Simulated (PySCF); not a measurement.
Does the structure fit the spectrum?

A compound C4H8O2 gives the data below (simulated from a calculation) and was assigned the structure `CCCC(=O)O`.

¹³C{¹H} NMR (computed): δ 182.2 (C), 54.5 (CH3), 30.1 (CH2), 10.7 (CH3).

¹H NMR (600 MHz, computed): δ 3.59 (s, 3H), 2.34 (q, 2H), 1.05 (t, 3H).

- coordinates at the PBE0-D3(BJ)/def2-TZVP level
- NMR shieldings at B97-2/pcSseg-2/GIAO
- run in PySCF
- one conformer, rapidly exchanging positions averaged, no relativistic terms, gas phase

Shifts are taken against calculated references (same method and geometry level): ¹H, ¹³C vs TMS.

Task: Compare with the shifts computed for the proposed structure, pairing carbons in order of shift.

Result: Numbering as in the mapped SMILES `[CH3:1][CH2:2][CH2:3][C:4](=[O:5])[OH:6]`; H(Xn) means a hydrogen on atom n.

```json
{"atom": "C4", "computed for proposal": "180.7", "given list": "182.2", "difference": "-1.5"}
{"atom": "C3", "computed for proposal": "37.5", "given list": "54.5", "difference": "-17.0"}
{"atom": "C2", "computed for proposal": "22.0", "given list": "30.1", "difference": "-8.1"}
{"atom": "C1", "computed for proposal": "16.2", "given list": "10.7", "difference": "+5.5"}
```

The rms difference is 9.8 ppm and the largest -17.0 ppm at C3 (sp3 CH2 α to a carbonyl). The carbon types in order of shift don't match either: C, CH2, CH2, CH3 for the proposal against C, CH3, CH2, CH3 in the data. The proposal doesn't fit.

Task: Which isomer fits?

Result: methyl propanoate (CCC(=O)OC).

- Carbon types of the structure: 1 × C, 1 × CH2, 2 × CH3, which accounts for all hydrogens.
- δC 182.2: ester carbonyl carbon; it is a carbonyl in resonance with an O or N lone pair, the region of acids, esters and amides.
- δC 54.5: methyl carbon bonded to O; pulled downfield by the heteroatom.
- δC 30.1: sp3 CH2 α to a carbonyl; the adjacent C=O deshields it moderately.
- δH 3.59: hydrogen on a methyl carbon bonded to O; its carbon carries O, which withdraws density.

This is the structure that produced the data.

Shifts are as computed. Against solution values, carbons near 30 ppm lie about +3 ppm off and those near 130 ppm about +7 ppm. Of 1211 compounds with measured shifts, 218 miss one by over three times the rms of a fit or turn the order of signals round; such compounds aren't used in these exercises. No couplings were computed; multiplicities are counted from neighbouring protons, with m where these are inequivalent, close in shift, in a saturated or five-membered ring or joined by F or P, and br s for small geminal =CH2 splittings.

Time and hardware: of two timed runs behind this (B97-2/pcSseg-2 NMR shielding; inputs of 14 atoms), the shorter took 15 s of wall time and the longer 33 s, on 2 threads of AMD EPYC 7R43 or AMD EPYC 9B45. The hosts were shared, so the times are rough.
